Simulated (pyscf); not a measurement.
HS–Ga(Cl)–Cl + HF -> H₂S + F–Ga(Cl)–Cl, a four-centre exchange (singlet surface; Ga–S, F–H broken, H–S, F–Ga formed). Optimised with ωB97X-D3(BJ)/def2-SVP in PySCF. Energies in kcal/mol from the separated reactants.

AM1 to PM7: differences of heats of formation from MOPAC. 

In single points PM7 puts the saddle at 13.0 kcal/mol and the reaction energy at -0.2 kcal/mol. Should these be trusted to within a few kcal/mol? Compare with ωB97M-D3(BJ)/def2-TZVP.

ωB97M-D3(BJ)/def2-TZVP gives ΔE‡ = -1.4 kcal/mol and ΔE = +2.4 kcal/mol. PM7 lies 14.4 kcal/mol over it in the barrier and 2.6 kcal/mol under it in the reaction energy, so on this step it does not hold to within 3.0 kcal/mol. ωB97M-D3(BJ)/def2-TZVP has limits of its own. On the reactant side the descent ends in an adduct with a F–Ga contact, 9.4 kcal/mol under the separated species and 6.8 kcal/mol under the saddle at ωB97X-D3(BJ)/def2-TZVP. On the product side the descent ends in an adduct with a Ga–S contact, 21.0 kcal/mol under the separated species and 13.1 kcal/mol under the saddle at ωB97X-D3(BJ)/def2-TZVP. At ωB97M-D3(BJ) the saddle lies under the separated reactants, which points to a path from their complex (located at ωB97X-D3(BJ) alone). At ωB97M-D3(BJ) the saddle lies under the separated products, which points to a path from their complex (located at ωB97X-D3(BJ) alone), and parting the products costs more than the saddle. What is counted as formed (F–Ga) is already present as a longer contact in the reactant adduct; forming that adduct is a step of its own. What is counted as broken (Ga–S) persists as a longer contact in the product adduct; parting that adduct is a step of its own. This is the saddle that the search found; another between the same sides may lie lower. In the def2 sets elements up to Kr have no core potential.
